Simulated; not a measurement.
`C=C=CCC` + H–F → `C=C=CCF` + CH₄ at 298.15 K and 1 bar (substitution at a C–C bond).

Isolated molecules relaxed with PBE0-D4/def2-TZVP; ΔE leaves out vibrations. CCSD(T)/CBS adds triple-zeta CCSD(T) − MP2 to the extrapolated MP2 energy (def2 sets, frozen cores). This one scheme is used for every species. One conformer a species, not always the lowest.

| species | CCSD(T)/CBS energy (Eh) | H − E (kJ/mol) | S (J/(mol·K)) |
| --- | --- | --- | --- |
| `C=C=CCC` | -195.01849 | 315.1 | 321.9 |
| H–F | -100.39570 | 33.5 | 173.6 |
| `C=C=CCF` | -254.93631 | 220.2 | 311.0 |
| CH₄ | -40.46206 | 127.4 | 186.2 |

H − E and S are ideal-gas, rigid-rotor, harmonic terms from PBE0-D4/def2-TZVP, for one conformer and one mirror image of each species. 1 Eh = 2625.50 kJ/mol, R = 8.31446 J/(mol·K).

By hand: ΔE, ΔH, ΔS and ΔG.

ΔE = (-254.93631) + (-40.46206) − (-195.01849) − (-100.39570) = 0.01582 Eh = 41.5 kJ/mol. Δ(H − E) = 220.2 + 127.4 − 315.1 − 33.5 = -1.0, so ΔH = 40.5 kJ/mol. ΔS = 311.0 + 186.2 − 321.9 − 173.6 = 1.7 J/(mol·K). ΔG = 40.5 − 298.15 × (1.7)/1000 = 40.0 kJ/mol.

By hand: the equilibrium constant, and the temperature at which ΔG would vanish if ΔH and ΔS stayed fixed.

log₁₀ K = −ΔG/(RT ln 10) = -7.0. ΔG = 0 at ΔH/ΔS = 23824 K, far beyond where these terms or the molecules hold.

The number of gas molecules stays the same, so ΔS is small and ΔH decides. A doubt of 5 kJ/mol in ΔE shifts log₁₀ K by 0.9 here. Other conformers and mirror images would add mixing entropy, several J/(mol·K) or more a flexible species. These are equilibria of isolated gas molecules and say nothing of rates. Largest T1 diagnostic: 0.012 (customary marks: 0.02 for closed shells, 0.045 for open ones).

Wall-clock times of runs on species here (2 to 13 atoms): PBE0-D4/def2-TZVP relaxation (4 runs), 0.76 to 32 s each; PBE0-D4/def2-TZVP vibrational analysis (4 runs), 1.2 s to 2.4 min each. They ran on 2 to 4 threads of Arm Neoverse V2 (where recorded). Some hosts were shared, so the times are rough. The program was a development build.
